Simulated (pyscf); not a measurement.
PySCF, gas phase, ωB97X-D3(BJ)/def2-SVP geometries.

### Question
Estimate the classical barrier height and the reaction energy of H₂N–Hf(OH)(OH)–OH -> O=Hf(OH)–OH + NH₃ at ωB97M-D3(BJ)/def2-TZVP. The step runs on the singlet surface, breaks H–O, Hf–N and forms H–N; take the reactant's lowest minimum found as zero.

### Answer
ΔE‡ = 1.65 eV, ΔE = +2.75 eV. Zero-point energy shifts the barrier by -0.02 eV. It is an elimination, with an imaginary mode of 1519i cm⁻¹. On the product side the descent ends in an adduct with a Hf–N contact, 1.91 eV under the separated species and 0.69 eV under the saddle at ωB97X-D3(BJ)/def2-TZVP. At ωB97M-D3(BJ) the saddle lies under the separated products, which points to a path from their complex (located at ωB97X-D3(BJ) alone), and parting the products costs more than the saddle. What is counted as broken (Hf–N) persists as a longer contact in the product adduct; parting that adduct is a step of its own. At the saddle there is also a short H–Hf contact that neither side keeps. This is the saddle that the search found; another between the same sides may lie lower. Elements past Kr carry the def2 core potentials, without spin-orbit coupling.
